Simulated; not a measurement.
**Ligand exchange: BH2Cl + C4H10O → BH2(OH) + C4H9Cl**

Species: BH2Cl `BCl`, singlet; C4H10O (2-methyl-1-propanol) `CC(C)CO`, singlet; BH2(OH), singlet; C4H9Cl (1-chloro-2-methylpropane) `CC(C)CCl`, singlet. The partners trade Cl for OH: B–Cl and C–OH bonds give way to B–OH and C–Cl.

Shapes, held fixed at every level: PBE0-D4/def2-TZVP. Flexible molecules stand in one conformer, not always the lowest. Programs: an electronic-structure code. Electronic energies: no zero-point or thermal term.

```csv
level,kind,ΔE (kJ/mol),less CCSD(T)/CBS estimate,core time (sum over the molecules)
PBE-D4/def2-TZVPP,GGA,-74.8,+2.6,29 s
r2SCAN-D4/def2-TZVPP,meta-GGA,-74.4,+3.0,43 s
B3LYP-D4/def2-TZVPP,global hybrid,-77.8,-0.4,52 s
wB97M-V/def2-TZVPP,range-separated hybrid,-76.3,+1.1,97 s
wB97X-V/def2-TZVPP,range-separated hybrid,-73.5,+3.9,70 s
MP2/def2-TZVPP,perturbation theory,-79.2,-1.8,–
CCSD(T)/CBS estimate,coupled cluster or CI,-77.4,0.0,34 min
```

The highest level, CCSD(T)/CBS estimate, gives ΔE = -77.4 kJ/mol; the levels span -79.2 to -73.5. The column of differences is taken from that level and isn't an error. No measured value is set beside it here. The CBS estimate extrapolates MP2 from def2-TZVPP and def2-QZVPP and adds CCSD(T) − MP2 in the triple-zeta set, cores frozen. Core time is wall time times threads, on shared x86 and Arm servers, and rough.

Time and hardware: 27 of the runs behind this (inputs of 4 to 15 atoms) took 0.6 s to 6.7 min of wall time each (median 3.1 s), on 2 to 4 threads of Intel Xeon Platinum 8488C or Intel Xeon at 2.7 GHz (where recorded). Some hosts were shared with other jobs. The program was a development build.
